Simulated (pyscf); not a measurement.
Elementary routes open to H₃Si–Br + H atom (H•) in the gas phase (doublet surface):
A. silane (SiH₄) + Br atom (Br•) (Br–Si broken; H–Si formed)
B. •H₂Si–Br + hydrogen (H₂) (H–Si broken; H–H formed)

PySCF, gas phase, ωB97X-D3(BJ)/def2-SVP geometries.

Q: Rank the routes by free-energy barrier at 1200 K, lowest first, for ωB97M-D3(BJ)/def2-TZVP energies (ideal gas, 1 atm, RRHO with modes under 100 cm⁻¹ raised to 100, one conformer, R ln 2 for chiral ones without a mode under 150 cm⁻¹).

A: B (26.3 kcal/mol), A (37.5 kcal/mol)

Route B is the fastest of these, ahead of the next by 11.2 kcal/mol. The most stable products are those of B (ΔG = -19.2 kcal/mol), so kinetics and thermodynamics agree. At 298 K B is still the fastest. Only these routes are compared; each barrier is that of the saddle found, and lower ones may exist. Left out: orbital degeneracy and the spin-orbit lowering of Br, which is large for Br, Se, Te and I. Elements up to Kr have no core potential and no relativistic terms here.
